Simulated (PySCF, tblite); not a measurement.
# C5H4S: diradical character, part 2 of 4

tblite 0.8.0 and PySCF 2.14.0. Atoms count from 0.

## 9. Diradical character: M06/def2-SVP, geometry of multiplicity 3

What the job is given:

```
{"job": {"kind": "bs", "xc": "M06", "basis": "def2-SVP", "rks": true, "grid": 2}, "charge": 0, "high_spin_multiplicity": 3}
C      0.370599    -1.223710     0.692634
C      1.786895    -1.123495     0.632393
C      2.239642     0.069915     0.191887
S      0.877536     1.098969    -0.158032
C     -0.301542    -0.114090     0.302205
C     -1.763839     0.166652     0.232447
H      3.255551     0.433306     0.041007
H     -2.067115     0.478879    -0.778681
H     -2.324321    -0.740717     0.493610
H     -2.055539     0.963699     0.934173
```

Level: M06/def2-SVP high-spin, broken-symmetry and restricted single points, gas phase.

Standard output:

```text
high-spin state, multiplicity 3
final grid: 89280 points
cycle   1  E = -590.5016356565  dE = -3.551e-02  |g| = 7.805e-02  |ddm| = 6.823e-01
cycle   2  E = -590.5012165592  dE =  4.191e-04  |g| = 8.798e-02  |ddm| = 2.529e-01
cycle   3  E = -590.5058716805  dE = -4.655e-03  |g| = 2.340e-02  |ddm| = 1.501e-01
cycle   4  E = -590.5062216109  dE = -3.499e-04  |g| = 1.205e-02  |ddm| = 4.850e-02
cycle   5  E = -590.5063459107  dE = -1.243e-04  |g| = 5.165e-03  |ddm| = 2.091e-02
cycle   6  E = -590.5063803629  dE = -3.445e-05  |g| = 2.165e-03  |ddm| = 1.139e-02
cycle   7  E = -590.5063910645  dE = -1.070e-05  |g| = 7.849e-04  |ddm| = 7.291e-03
cycle   8  E = -590.5063926791  dE = -1.615e-06  |g| = 5.397e-04  |ddm| = 3.287e-03
cycle   9  E = -590.5063929744  dE = -2.953e-07  |g| = 2.980e-04  |ddm| = 1.022e-03
cycle  10  E = -590.5063931375  dE = -1.630e-07  |g| = 1.489e-04  |ddm| = 7.797e-04
cycle  11  E = -590.5063931965  dE = -5.908e-08  |g| = 9.762e-05  |ddm| = 5.050e-04
cycle  12  E = -590.5063932272  dE = -3.068e-08  |g| = 3.769e-05  |ddm| = 5.169e-04
cycle  13  E = -590.5063932295  dE = -2.266e-09  |g| = 1.986e-05  |ddm| = 1.378e-04
converged SCF energy = -590.5063932295

broken-symmetry state, M_S = 0, start: spins of the second site flipped
final grid: 89280 points
cycle   1  E = -590.5131941719  dE = -1.347e-02  |g| = 2.584e-02  |ddm| = 2.946e-01
cycle   2  E = -590.5147751639  dE = -1.581e-03  |g| = 1.376e-02  |ddm| = 1.210e-01
cycle   3  E = -590.5150206115  dE = -2.454e-04  |g| = 1.249e-02  |ddm| = 4.452e-02
cycle   4  E = -590.5151884198  dE = -1.678e-04  |g| = 5.708e-03  |ddm| = 3.233e-02
cycle   5  E = -590.5152450383  dE = -5.662e-05  |g| = 2.645e-03  |ddm| = 1.744e-02
cycle   6  E = -590.5152607700  dE = -1.573e-05  |g| = 1.468e-03  |ddm| = 8.208e-03
cycle   7  E = -590.5152673501  dE = -6.580e-06  |g| = 8.614e-04  |ddm| = 5.951e-03
cycle   8  E = -590.5152696793  dE = -2.329e-06  |g| = 3.071e-04  |ddm| = 4.265e-03
cycle   9  E = -590.5152699818  dE = -3.024e-07  |g| = 1.528e-04  |ddm| = 1.599e-03
cycle  10  E = -590.5152700065  dE = -2.475e-08  |g| = 1.154e-04  |ddm| = 4.654e-04
cycle  11  E = -590.5152700153  dE = -8.745e-09  |g| = 4.617e-05  |ddm| = 2.186e-04
converged SCF energy = -590.5152700153

<S^2> high spin = 2.0192, broken symmetry = 0.8741
E(HS) - E(BS) = 1948.23 cm-1
J_noodleman = -1948.23 cm-1
J_unprojected = -974.11 cm-1
J_yamaguchi = -1701.43 cm-1

restricted closed-shell singlet
final grid: 89280 points
cycle   1  E = -590.4866513185  dE = -6.846e-03  |g| = 1.119e-01  |ddm| = 3.738e-01
cycle   2  E = -590.4665207425  dE =  2.013e-02  |g| = 2.862e-01  |ddm| = 4.553e-01
cycle   3  E = -590.4886895962  dE = -2.217e-02  |g| = 7.452e-02  |ddm| = 3.417e-01
cycle   4  E = -590.4901751157  dE = -1.486e-03  |g| = 1.871e-02  |ddm| = 9.675e-02
cycle   5  E = -590.4902702275  dE = -9.511e-05  |g| = 4.569e-03  |ddm| = 2.555e-02
cycle   6  E = -590.4902766791  dE = -6.452e-06  |g| = 1.059e-03  |ddm| = 7.293e-03
cycle   7  E = -590.4902770405  dE = -3.614e-07  |g| = 3.948e-04  |ddm| = 2.158e-03
cycle   8  E = -590.4902770797  dE = -3.916e-08  |g| = 1.261e-04  |ddm| = 5.089e-04
cycle   9  E = -590.4902770828  dE = -3.171e-09  |g| = 8.152e-05  |ddm| = 2.005e-04
converged SCF energy = -590.4902770828
```

It took 31 s on 1 thread of Arm Neoverse V1, shared host; peak memory 0.53 GiB.

In short:

```
                                                                           quantity          value
                                                                      J (Yamaguchi)     -1701 cm⁻¹
                                                      low less high spin, projected  -9.8 kcal/mol
closed shell less high spin (no spin gap: the broken-symmetry state lies far lower)  10.1 kcal/mol
```

## 10. Diradical character: LC-wPBE/def2-SVP, geometry of multiplicity 3

The job, as its differences from that of step 9:

```diff
@@ -1,2 +1,2 @@
-{"job": {"kind": "bs", "xc": "M06", "basis": "def2-SVP", "rks": true, "grid": 2}, "charge": 0, "high_spin_multiplicity": 3}
+{"job": {"kind": "bs", "xc": "LC-wPBE", "basis": "def2-SVP", "rks": true, "grid": 1}, "charge": 0, "high_spin_multiplicity": 3}
 C      0.370599    -1.223710     0.692634
```

With the program's defaults for keys left out, this is: LC-wPBE/def2-SVP high-spin, broken-symmetry and restricted single points, gas phase.

Standard output:

```text
high-spin state, multiplicity 3
final grid: 42104 points
cycle   1  E = -590.4093244218  dE = -2.429e-02  |g| = 5.194e-02  |ddm| = 3.523e-01
cycle   2  E = -590.4114059594  dE = -2.082e-03  |g| = 3.126e-02  |ddm| = 1.131e-01
cycle   3  E = -590.4121898571  dE = -7.839e-04  |g| = 1.295e-02  |ddm| = 4.383e-02
cycle   4  E = -590.4126177943  dE = -4.279e-04  |g| = 7.808e-03  |ddm| = 3.793e-02
cycle   5  E = -590.4127947165  dE = -1.769e-04  |g| = 4.680e-03  |ddm| = 2.407e-02
cycle   6  E = -590.4128870141  dE = -9.230e-05  |g| = 2.343e-03  |ddm| = 2.344e-02
cycle   7  E = -590.4129046462  dE = -1.763e-05  |g| = 1.069e-03  |ddm| = 1.009e-02
cycle   8  E = -590.4129098706  dE = -5.224e-06  |g| = 6.515e-04  |ddm| = 5.164e-03
cycle   9  E = -590.4129120215  dE = -2.151e-06  |g| = 4.748e-04  |ddm| = 2.980e-03
cycle  10  E = -590.4129133775  dE = -1.356e-06  |g| = 3.225e-04  |ddm| = 2.533e-03
cycle  11  E = -590.4129143125  dE = -9.350e-07  |g| = 1.849e-04  |ddm| = 2.871e-03
cycle  12  E = -590.4129145151  dE = -2.026e-07  |g| = 9.473e-05  |ddm| = 1.427e-03
cycle  13  E = -590.4129145548  dE = -3.975e-08  |g| = 3.094e-05  |ddm| = 7.078e-04
cycle  14  E = -590.4129145582  dE = -3.355e-09  |g| = 1.819e-05  |ddm| = 1.705e-04
converged SCF energy = -590.4129145582

broken-symmetry state, M_S = 0, start: spins of the second site flipped
final grid: 42104 points
cycle   1  E = -590.4165355844  dE = -1.023e-02  |g| = 3.232e-02  |ddm| = 1.890e-01
cycle   2  E = -590.4195497721  dE = -3.014e-03  |g| = 1.871e-02  |ddm| = 9.981e-02
cycle   3  E = -590.4212102778  dE = -1.661e-03  |g| = 9.376e-03  |ddm| = 1.029e-01
cycle   4  E = -590.4215048013  dE = -2.945e-04  |g| = 6.149e-03  |ddm| = 3.772e-02
cycle   5  E = -590.4216610200  dE = -1.562e-04  |g| = 3.774e-03  |ddm| = 2.915e-02
cycle   6  E = -590.4217218580  dE = -6.084e-05  |g| = 2.771e-03  |ddm| = 1.377e-02
cycle   7  E = -590.4217905709  dE = -6.871e-05  |g| = 1.585e-03  |ddm| = 2.347e-02
cycle   8  E = -590.4218100248  dE = -1.945e-05  |g| = 8.126e-04  |ddm| = 1.410e-02
cycle   9  E = -590.4218135452  dE = -3.520e-06  |g| = 2.283e-04  |ddm| = 7.051e-03
cycle  10  E = -590.4218137278  dE = -1.825e-07  |g| = 7.671e-05  |ddm| = 1.265e-03
cycle  11  E = -590.4218137357  dE = -7.916e-09  |g| = 3.801e-05  |ddm| = 1.835e-04
converged SCF energy = -590.4218137357

<S^2> high spin = 2.0186, broken symmetry = 0.9318
E(HS) - E(BS) = 1953.14 cm-1
J_noodleman = -1953.14 cm-1
J_unprojected = -976.57 cm-1
J_yamaguchi = -1797.17 cm-1

restricted closed-shell singlet
final grid: 42104 points
cycle   1  E = -590.3821449818  dE = -9.458e-03  |g| = 6.752e-02  |ddm| = 3.582e-01
cycle   2  E = -590.3826601804  dE = -5.152e-04  |g| = 6.792e-02  |ddm| = 1.824e-01
cycle   3  E = -590.3838018907  dE = -1.142e-03  |g| = 2.233e-02  |ddm| = 7.270e-02
cycle   4  E = -590.3839678395  dE = -1.659e-04  |g| = 7.075e-03  |ddm| = 3.098e-02
cycle   5  E = -590.3839942800  dE = -2.644e-05  |g| = 2.823e-03  |ddm| = 2.132e-02
cycle   6  E = -590.3839970150  dE = -2.735e-06  |g| = 5.658e-04  |ddm| = 3.755e-03
cycle   7  E = -590.3839973924  dE = -3.774e-07  |g| = 2.915e-04  |ddm| = 2.009e-03
cycle   8  E = -590.3839974474  dE = -5.501e-08  |g| = 1.248e-04  |ddm| = 7.322e-04
cycle   9  E = -590.3839974612  dE = -1.379e-08  |g| = 6.982e-05  |ddm| = 3.476e-04
cycle  10  E = -590.3839974656  dE = -4.469e-09  |g| = 4.466e-05  |ddm| = 2.215e-04
converged SCF energy = -590.3839974656
```

Wall time 22 s (1 thread of Arm Neoverse V1, shared host); peak memory 0.53 GiB.

In short:

```
                                                                           quantity           value
                                                                      J (Yamaguchi)      -1797 cm⁻¹
                                                      low less high spin, projected  -10.4 kcal/mol
closed shell less high spin (no spin gap: the broken-symmetry state lies far lower)   18.1 kcal/mol
```

## 11. Diradical character: CASSCF and SC-NEVPT2/def2-SVP (4,4), geometry of multiplicity 3

The job, as its differences from that of step 10:

```diff
@@ -1,2 +1,2 @@
-{"job": {"kind": "bs", "xc": "LC-wPBE", "basis": "def2-SVP", "rks": true, "grid": 1}, "charge": 0, "high_spin_multiplicity": 3}
+{"job": {"kind": "cas", "basis": "def2-SVP", "active": "natural", "max": 8, "xc": "HF"}, "charge": 0, "high_spin_multiplicity": 3}
 C      0.370599    -1.223710     0.692634
```

Method: CASSCF and SC-NEVPT2/def2-SVP spin states, gas phase.

Standard output:

```text
start orbitals: natural orbitals of the high-spin HF determinant (converged)
active space: 4 electrons in 4 orbitals, 23 closed; orbitals optimised for multiplicities 3 1
macro   0  E = -588.7823776148  dE =  0.000e+00  |g| = 9.903e-02
macro   1  E = -588.7857924006  dE = -3.415e-03  |g| = 3.730e-02
macro   2  E = -588.7865805574  dE = -7.882e-04  |g| = 1.426e-02
macro   3  E = -588.7866496391  dE = -6.908e-05  |g| = 7.719e-03
macro   4  E = -588.7866758472  dE = -2.621e-05  |g| = 3.520e-03
macro   5  E = -588.7866779665  dE = -2.119e-06  |g| = 1.394e-03
macro   6  E = -588.7866783592  dE = -3.926e-07  |g| = 4.349e-04
macro   7  E = -588.7866783864  dE = -2.725e-08  |g| = 2.281e-04
CASSCF converged, mean energy = -588.7866783864
2S+1 = 3  root 0  E(CAS) = -588.78208338  E(NEVPT2) = -589.49378881  occupations 1.919 1.001 0.999 0.081
2S+1 = 3  root 1  E(CAS) = -588.66360908  E(NEVPT2) = -589.41121350  occupations 1.948 1.013 0.997 0.042
2S+1 = 1  root 0  E(CAS) = -588.79127339  E(NEVPT2) = -589.50943413  occupations 1.921 1.414 0.586 0.079
2S+1 = 1  root 1  E(CAS) = -588.65882477  E(NEVPT2) = -589.40514615  occupations 1.947 1.014 0.997 0.042
2S+1 = 1  root 2  E(CAS) = -588.51850521  E(NEVPT2) = -589.26251594  occupations 1.021 1.019 0.983 0.977
D(spin-spin) = -0.2697 cm-1, E/D = 0.160
D(spin-orbit) = -0.0004 cm-1, D(total) = -0.2695 cm-1, E/D = 0.159
```

It took 4.9 s on 1 thread of Arm Neoverse V1, shared host; peak memory 0.53 GiB.

Key values:

```
                   quantity          value
                 J (CASSCF)     -1008 cm⁻¹
                 J (NEVPT2)     -1717 cm⁻¹
low less high spin (NEVPT2)  -9.8 kcal/mol
         diradical index y0           0.59
               zero-field D    -0.270 cm⁻¹
```

## 12. Diradical character: CASSCF and SC-NEVPT2/def2-SVP (6,6), geometry of multiplicity 3

The job, as its differences from that of step 11:

```diff
@@ -1,2 +1,2 @@
-{"job": {"kind": "cas", "basis": "def2-SVP", "active": "natural", "max": 8, "xc": "HF"}, "charge": 0, "high_spin_multiplicity": 3}
+{"job": {"kind": "cas", "basis": "def2-SVP", "active": "natural", "max": 6, "thr": 0.006, "orbitals": "high", "fc": false}, "charge": 0, "high_spin_multiplicity": 3}
 C      0.370599    -1.223710     0.692634
```

With the program's defaults for keys left out, this is: CASSCF and SC-NEVPT2/def2-SVP spin states, gas phase.

Standard output:

```text
start orbitals: natural orbitals of the high-spin HF determinant (converged)
active space: 6 electrons in 6 orbitals, 22 closed; orbitals optimised for multiplicities 3
macro   0  E = -588.8068969884  dE =  0.000e+00  |g| = 9.231e-02
macro   1  E = -588.8123728816  dE = -5.476e-03  |g| = 4.233e-02
macro   2  E = -588.8132657453  dE = -8.929e-04  |g| = 1.926e-02
macro   3  E = -588.8133972441  dE = -1.315e-04  |g| = 7.818e-03
macro   4  E = -588.8134233010  dE = -2.606e-05  |g| = 3.356e-03
macro   5  E = -588.8134262739  dE = -2.973e-06  |g| = 1.635e-03
macro   6  E = -588.8134268899  dE = -6.161e-07  |g| = 5.143e-04
macro   7  E = -588.8134269461  dE = -5.612e-08  |g| = 1.721e-04
CASSCF converged, mean energy = -588.8134269461
2S+1 = 3  root 0  E(CAS) = -588.81342695  E(NEVPT2) = -589.52095056  occupations 1.927 1.892 1.003 0.997 0.108 0.073
2S+1 = 3  root 1  E(CAS) = -588.71380560  E(NEVPT2) = -589.45577069  occupations 1.848 1.788 1.113 1.095 0.102 0.055
2S+1 = 1  root 0  E(CAS) = -588.81779640  E(NEVPT2) = -589.53326747  occupations 1.927 1.887 1.386 0.614 0.114 0.073
2S+1 = 1  root 1  E(CAS) = -588.71579334  E(NEVPT2) = -589.45320421  occupations 1.848 1.779 1.111 1.093 0.107 0.061
2S+1 = 1  root 2  E(CAS) = -588.67947236  E(NEVPT2) = -589.41207124  occupations 1.518 1.507 1.416 1.386 0.100 0.073
D(spin-spin) = -0.3119 cm-1, E/D = 0.172
D(spin-orbit) = -0.0003 cm-1, D(total) = -0.3117 cm-1, E/D = 0.171
```

It took 5.9 s on 1 thread of Arm Neoverse V1, shared host; peak memory 0.53 GiB.

J and the spin gap of this run are not to be taken as properties: the orbitals were optimised for multiplicity 3 alone, so the other state lies too high.

## 13. Diradical character: CASSCF and SC-NEVPT2/def2-SVP (2,2), geometry of multiplicity 1

What the job is given:

```
{"job": {"kind": "cas", "basis": "def2-SVP", "active": "magnetic"}, "charge": 0, "high_spin_multiplicity": 3}
C      0.412364    -1.208166     0.686837
C      1.743353    -1.115366     0.628296
C      2.239276     0.069544     0.188810
S      0.880033     1.106999    -0.162404
C     -0.299380    -0.111730     0.302308
C     -1.762717     0.161822     0.236382
H      3.258090     0.425522     0.039302
H     -2.074683     0.471071    -0.773307
H     -2.317618    -0.748014     0.500219
H     -2.060852     0.957725     0.937199
```

With the program's defaults for keys left out, this is: CASSCF and SC-NEVPT2/def2-SVP spin states, gas phase.

Standard output:

```text
start orbitals: natural orbitals of the high-spin HF determinant (converged)
active space: 2 electrons in 2 orbitals, 24 closed; orbitals optimised for multiplicities 3 1
macro   0  E = -588.6742755132  dE =  0.000e+00  |g| = 6.616e-02
macro   1  E = -588.6752420178  dE = -9.665e-04  |g| = 2.198e-02
macro   2  E = -588.6753873007  dE = -1.453e-04  |g| = 8.925e-03
macro   3  E = -588.6754263745  dE = -3.907e-05  |g| = 8.139e-03
macro   4  E = -588.6756040689  dE = -1.777e-04  |g| = 2.337e-02
macro   5  E = -588.6583966648  step rejected
macro   6  E = -588.6760537031  dE = -4.496e-04  |g| = 1.025e-01
macro   7  E = -588.6764548057  dE = -4.011e-04  |g| = 8.927e-02
macro   8  E = -588.6790853775  dE = -2.631e-03  |g| = 1.282e-01
macro   9  E = -588.6609405743  step rejected
macro  10  E = -588.6809966425  dE = -1.911e-03  |g| = 1.557e-01
macro  11  E = -588.6833240964  dE = -2.327e-03  |g| = 1.486e-01
macro  12  E = -588.6862144589  dE = -2.890e-03  |g| = 1.103e-01
macro  13  E = -588.6905403160  dE = -4.326e-03  |g| = 1.053e-01
macro  14  E = -588.6938312452  dE = -3.291e-03  |g| = 5.847e-02
macro  15  E = -588.6987392607  dE = -4.908e-03  |g| = 9.353e-02
macro  16  E = -588.7173601011  dE = -1.862e-02  |g| = 2.990e-01
macro  17  E = -588.7035796682  step rejected
macro  18  E = -588.7207670458  dE = -3.407e-03  |g| = 3.368e-01
macro  19  E = -588.7334635256  dE = -1.270e-02  |g| = 2.733e-01
macro  20  E = -588.7517821530  dE = -1.832e-02  |g| = 9.832e-02
macro  21  E = -588.7576771856  dE = -5.895e-03  |g| = 5.874e-02
macro  22  E = -588.7589437163  dE = -1.267e-03  |g| = 4.206e-02
macro  23  E = -588.7598502296  dE = -9.065e-04  |g| = 2.228e-02
macro  24  E = -588.7600091113  dE = -1.589e-04  |g| = 1.501e-02
macro  25  E = -588.7600694283  dE = -6.032e-05  |g| = 5.390e-03
macro  26  E = -588.7600755874  dE = -6.159e-06  |g| = 2.223e-03
macro  27  E = -588.7600767347  dE = -1.147e-06  |g| = 1.234e-03
macro  28  E = -588.7600770215  dE = -2.868e-07  |g| = 6.278e-04
macro  29  E = -588.7600771466  dE = -1.251e-07  |g| = 3.808e-04
macro  30  E = -588.7600772079  dE = -6.133e-08  |g| = 2.922e-04
CASSCF converged, mean energy = -588.7600772079
2S+1 = 3  root 0  E(CAS) = -588.74801784  E(NEVPT2) = -589.49032439  occupations 1.000 1.000
2S+1 = 1  root 0  E(CAS) = -588.77213657  E(NEVPT2) = -589.52340492  occupations 1.555 0.445
2S+1 = 1  root 1  E(CAS) = -588.43363324  E(NEVPT2) = -589.42689552  occupations 1.059 0.941
2S+1 = 1  root 2  E(CAS) = -588.39405412  E(NEVPT2) = -589.38182786  occupations 1.558 0.442
D(spin-spin) = -0.2759 cm-1, E/D = 0.177
D(spin-orbit) = 0.0012 cm-1, D(total) = -0.2765 cm-1, E/D = 0.178
```

Wall time 6.5 s (1 thread of Arm Neoverse V1, shared host); peak memory 0.53 GiB.

Key values:

```
                   quantity           value
                 J (CASSCF)      -2647 cm⁻¹
                 J (NEVPT2)      -3630 cm⁻¹
low less high spin (NEVPT2)  -20.8 kcal/mol
         diradical index y0            0.44
               zero-field D     -0.277 cm⁻¹
```

## 14. Diradical character: CASSCF and SC-NEVPT2/def2-SVP (4,4), geometry of multiplicity 1

The job, as its differences from that of step 13:

```diff
@@ -1,2 +1,2 @@
-{"job": {"kind": "cas", "basis": "def2-SVP", "active": "magnetic"}, "charge": 0, "high_spin_multiplicity": 3}
+{"job": {"kind": "cas", "basis": "def2-SVP", "active": "natural", "max": 8}, "charge": 0, "high_spin_multiplicity": 3}
 C      0.412364    -1.208166     0.686837
```

With the program's defaults for keys left out, this is: CASSCF and SC-NEVPT2/def2-SVP spin states, gas phase.

Standard output:

```text
start orbitals: natural orbitals of the high-spin HF determinant (converged)
active space: 4 electrons in 4 orbitals, 23 closed; orbitals optimised for multiplicities 3 1
macro   0  E = -588.7006949343  dE =  0.000e+00  |g| = 6.697e-02
macro   1  E = -588.7023362167  dE = -1.641e-03  |g| = 2.580e-02
macro   2  E = -588.7027017041  dE = -3.655e-04  |g| = 1.050e-02
macro   3  E = -588.7027614304  dE = -5.973e-05  |g| = 7.453e-03
macro   4  E = -588.7028276156  dE = -6.619e-05  |g| = 9.188e-03
macro   5  E = -588.7029921859  dE = -1.646e-04  |g| = 2.260e-02
macro   6  E = -588.7033452608  dE = -3.531e-04  |g| = 3.400e-02
macro   7  E = -588.7040343783  dE = -6.891e-04  |g| = 4.624e-02
macro   8  E = -588.7050641245  dE = -1.030e-03  |g| = 4.987e-02
macro   9  E = -588.7062736330  dE = -1.210e-03  |g| = 5.180e-02
macro  10  E = -588.7075701448  dE = -1.297e-03  |g| = 4.636e-02
macro  11  E = -588.7173883996  dE = -9.818e-03  |g| = 1.217e-01
macro  12  E = -588.7188389134  dE = -1.451e-03  |g| = 2.532e-01
macro  13  E = -588.7419173808  dE = -2.308e-02  |g| = 1.207e-01
macro  14  E = -588.7571910662  dE = -1.527e-02  |g| = 1.360e-01
macro  15  E = -588.7685385740  dE = -1.135e-02  |g| = 1.357e-01
macro  16  E = -588.7759158024  dE = -7.377e-03  |g| = 1.193e-01
macro  17  E = -588.7803462723  dE = -4.430e-03  |g| = 7.242e-02
macro  18  E = -588.7819981189  dE = -1.652e-03  |g| = 5.717e-02
macro  19  E = -588.7827195760  dE = -7.215e-04  |g| = 4.055e-02
macro  20  E = -588.7829724200  dE = -2.528e-04  |g| = 2.520e-02
macro  21  E = -588.7830818404  dE = -1.094e-04  |g| = 1.515e-02
macro  22  E = -588.7831187918  dE = -3.695e-05  |g| = 1.282e-02
macro  23  E = -588.7831319947  dE = -1.320e-05  |g| = 1.068e-02
macro  24  E = -588.7831422856  dE = -1.029e-05  |g| = 5.717e-03
macro  25  E = -588.7831477356  dE = -5.450e-06  |g| = 4.279e-03
macro  26  E = -588.7831516051  dE = -3.870e-06  |g| = 3.373e-03
macro  27  E = -588.7831539663  dE = -2.361e-06  |g| = 1.066e-03
macro  28  E = -588.7831553661  dE = -1.400e-06  |g| = 1.133e-03
macro  29  E = -588.7831563303  dE = -9.642e-07  |g| = 1.437e-03
macro  30  E = -588.7831571553  dE = -8.250e-07  |g| = 1.001e-03
macro  31  E = -588.7831573640  dE = -2.087e-07  |g| = 3.915e-04
macro  32  E = -588.7831574043  dE = -4.025e-08  |g| = 1.694e-04
CASSCF converged, mean energy = -588.7831574043
2S+1 = 3  root 0  E(CAS) = -588.77115924  E(NEVPT2) = -589.48598286  occupations 1.923 1.002 0.998 0.077
2S+1 = 3  root 1  E(CAS) = -588.65816809  E(NEVPT2) = -589.41491064  occupations 1.957 1.011 0.995 0.036
2S+1 = 1  root 0  E(CAS) = -588.79515557  E(NEVPT2) = -589.51945036  occupations 1.927 1.551 0.449 0.073
2S+1 = 1  root 1  E(CAS) = -588.65230154  E(NEVPT2) = -589.40713968  occupations 1.957 1.012 0.995 0.036
2S+1 = 1  root 2  E(CAS) = -588.51229224  E(NEVPT2) = -589.26263337  occupations 1.018 1.015 0.989 0.978
D(spin-spin) = -0.2943 cm-1, E/D = 0.162
D(spin-orbit) = -0.0004 cm-1, D(total) = -0.2940 cm-1, E/D = 0.161
```

It took 3.8 s on 1 thread of Arm Neoverse V1, shared host; peak memory 0.53 GiB.

From this job:

```
                   quantity           value
                 J (CASSCF)      -2633 cm⁻¹
                 J (NEVPT2)      -3673 cm⁻¹
low less high spin (NEVPT2)  -21.0 kcal/mol
         diradical index y0            0.45
               zero-field D     -0.294 cm⁻¹
```

(Continued in part 3 of 4.)
